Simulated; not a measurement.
Program: an electronic-structure code.

Input:

```yaml
crystal:
  periodic: [false, false, false]
  atoms:
    - { symbol: Al, position_ang: [0.021257, -0.088731, 0.420703] }
    - { symbol: C, position_ang: [0.030521, 0.472241, 2.303795] }
    - { symbol: H, position_ang: [-0.90791, 0.241221, 2.820965] }
    - { symbol: H, position_ang: [0.855038, 0.029885, 2.874503] }
    - { symbol: H, position_ang: [0.158883, 1.562755, 2.36011] }
    - { symbol: H, position_ang: [1.392056, -0.388423, -0.34661] }
    - { symbol: H, position_ang: [-1.336126, -0.070765, -0.42533] }
    - { symbol: P, position_ang: [-0.325247, -3.438098, 0.829646] }
    - { symbol: H, position_ang: [-0.830885, -2.861264, -0.3673] }
    - { symbol: H, position_ang: [1.024428, -3.098799, 0.543325] }
    - { symbol: H, position_ang: [-0.563213, -2.272522, 1.621394] }
basis:
  gaussian: { orbitals: "6-31G*" }
hamiltonian:
  xc: pbe0
neb:
  order_check: false
  images: 8
  f_tol: 0.03
  max_iterations: 8
  climbing: false
  final_atoms:
    - { symbol: Al, position_ang: [0.1368452, -0.87301372, -0.07788782] }
    - { symbol: C, position_ang: [-0.13051625, 0.26101298, 2.74369876] }
    - { symbol: H, position_ang: [-0.83930789, 0.49738866, 3.54094381] }
    - { symbol: H, position_ang: [0.8822594, 0.53314042, 3.04522085] }
    - { symbol: H, position_ang: [-0.41503689, 0.8401729, 1.85750372] }
    - { symbol: H, position_ang: [1.6184453, -0.29697516, 0.01259548] }
    - { symbol: H, position_ang: [-1.08326508, 0.03394961, -0.55504059] }
    - { symbol: P, position_ang: [-0.2518277, -3.12213378, 0.41972878] }
    - { symbol: H, position_ang: [-1.1307392, -3.35573255, -0.6743806] }
    - { symbol: H, position_ang: [0.90983311, -3.61022505, -0.24124674] }
    - { symbol: H, position_ang: [-0.17788799, -0.82008432, 2.56406536] }
  initial_path:
    images:
      - { positions_ang: [[0.021257, -0.088731, 0.420703], [0.030521, 0.472241, 2.303795], [-0.90791, 0.241221, 2.820965], [0.855038, 0.029885, 2.874503], [0.158883, 1.562755, 2.36011], [1.392056, -0.388423, -0.34661], [-1.336126, -0.070765, -0.42533], [-0.325247, -3.438098, 0.829646], [-0.830885, -2.861264, -0.3673], [1.024428, -3.098799, 0.543325], [-0.563213, -2.272522, 1.621394]] }
      - { positions_ang: [[0.01711348, -0.07568618, 0.32213869], [0.02375049, 0.3739395, 2.3021491], [-0.92846654, 0.12802046, 2.78821924], [0.83529238, -0.1262079, 2.8326141], [0.17539068, 1.45082532, 2.42245931], [1.38370326, -0.3136956, -0.44759332], [-1.33865948, -0.06574957, -0.50950481], [-0.32681556, -3.21490413, 0.83476064], [-0.84613566, -2.94469577, -0.32389309], [1.00159105, -3.07162197, 0.69791731], [-0.47796209, -2.05272415, 1.71593381]] }
      - { positions_ang: [[0.01296996, -0.06264135, 0.22357438], [0.01697998, 0.27563799, 2.3005032], [-0.94902309, 0.01481993, 2.75547349], [0.81554677, -0.28230081, 2.7907252], [0.19189835, 1.33889563, 2.48480863], [1.37535052, -0.2389682, -0.54857663], [-1.34119297, -0.06073414, -0.59367961], [-0.32838412, -2.99171027, 0.83987529], [-0.86138632, -3.02812754, -0.28048617], [0.97875409, -3.04444495, 0.85250962], [-0.39271117, -1.83292629, 1.81047362]] }
      - { positions_ang: [[0.00882644, -0.04959653, 0.12501007], [0.01020947, 0.17733649, 2.2988573], [-0.96957963, -0.09838061, 2.72272773], [0.79580115, -0.43839371, 2.7488363], [0.20840603, 1.22696595, 2.54715794], [1.36699778, -0.16424079, -0.64955995], [-1.34372645, -0.05571871, -0.67785442], [-0.32995268, -2.7685164, 0.84498993], [-0.87663698, -3.11155931, -0.23707926], [0.95591714, -3.01726792, 1.00710193], [-0.30746026, -1.61312844, 1.90501343]] }
      - { positions_ang: [[0.00468292, -0.0365517, 0.02644576], [0.00343895, 0.07903498, 2.29721139], [-0.99013617, -0.21158114, 2.68998197], [0.77605554, -0.59448662, 2.7069474], [0.2249137, 1.11503627, 2.60950725], [1.35864504, -0.08951339, -0.75054327], [-1.34625994, -0.05070328, -0.76202922], [-0.33152125, -2.54532254, 0.85010458], [-0.89188764, -3.19499108, -0.19367235], [0.93308019, -2.9900909, 1.16169424], [-0.22220935, -1.39333059, 1.99955324]] }
      - { positions_ang: [[0.01752605, -0.12369423, -0.02895322], [-0.01445407, 0.0555652, 2.34608959], [-0.98251372, -0.18311807, 2.76997962], [0.77908014, -0.53856935, 2.72591605], [0.16114483, 1.03474937, 2.55366211], [1.38379941, -0.07935252, -0.71063155], [-1.31816428, -0.03906833, -0.77644151], [-0.32336355, -2.5102154, 0.80455822], [-0.92520478, -3.24993203, -0.22779242], [0.92034742, -3.04691601, 1.0745196], [-0.17939546, -1.23194862, 2.1042945]] }
      - { positions_ang: [[0.04735584, -0.3110241, -0.04118687], [-0.04346962, 0.10692714, 2.44549188], [-0.94671226, -0.01299139, 2.96272067], [0.80487495, -0.27064191, 2.80574225], [0.0170994, 0.98610525, 2.37962251], [1.44246088, -0.13375818, -0.52982479], [-1.25943948, -0.02081384, -0.72109128], [-0.30547959, -2.663195, 0.70835086], [-0.97658838, -3.27638216, -0.33943946], [0.91771884, -3.18774327, 0.74557802], [-0.17901859, -1.12898255, 2.21923722]] }
      - { positions_ang: [[0.07718563, -0.49835397, -0.05342052], [-0.07248516, 0.15828909, 2.54489418], [-0.91091081, 0.15713529, 3.15546171], [0.83066977, -0.00271446, 2.88556845], [-0.12694603, 0.93746113, 2.20558291], [1.50112235, -0.18816384, -0.34901803], [-1.20071468, -0.00255936, -0.66574105], [-0.28759562, -2.81617459, 0.6121435], [-1.02797199, -3.30283229, -0.45108651], [0.91509027, -3.32857053, 0.41663643], [-0.17864172, -1.02601647, 2.33417993]] }
      - { positions_ang: [[0.10701542, -0.68568385, -0.06565417], [-0.10150071, 0.20965103, 2.64429647], [-0.87510935, 0.32726197, 3.34820276], [0.85646458, 0.26521298, 2.96539465], [-0.27099146, 0.88881702, 2.03154332], [1.55978382, -0.2425695, -0.16821127], [-1.14198988, 0.01569513, -0.61039082], [-0.26971166, -2.96915418, 0.51593614], [-1.07935559, -3.32928242, -0.56273356], [0.91246169, -3.46939779, 0.08769485], [-0.17826486, -0.92305039, 2.44912264]] }
      - { positions_ang: [[0.1368452, -0.87301372, -0.07788782], [-0.13051625, 0.26101298, 2.74369876], [-0.83930789, 0.49738866, 3.54094381], [0.8822594, 0.53314042, 3.04522085], [-0.41503689, 0.8401729, 1.85750372], [1.6184453, -0.29697516, 0.01259548], [-1.08326508, 0.03394961, -0.55504059], [-0.2518277, -3.12213378, 0.41972878], [-1.1307392, -3.35573255, -0.6743806], [0.90983311, -3.61022505, -0.24124674], [-0.17788799, -0.82008432, 2.56406536]] }
  spring: -5.0
```

Command:

```bash
$ dft run input.yaml --threads 1 --pin off --max-ram 2048MiB --backend cpu --events-out ev --progress --plain --runs-dir out
```

Task: What does the program answer?

Result: The input was rejected before any iteration.

```
Error: invalid value for `neb.spring`: must be finite and > 0; got -5 eV/Å²
```

The PBE0/6-31G* path search behind this (11 atoms in its input) lasted 0.03 s of wall time on one thread of Arm Neoverse V2. The host was shared, and the program was a development build.
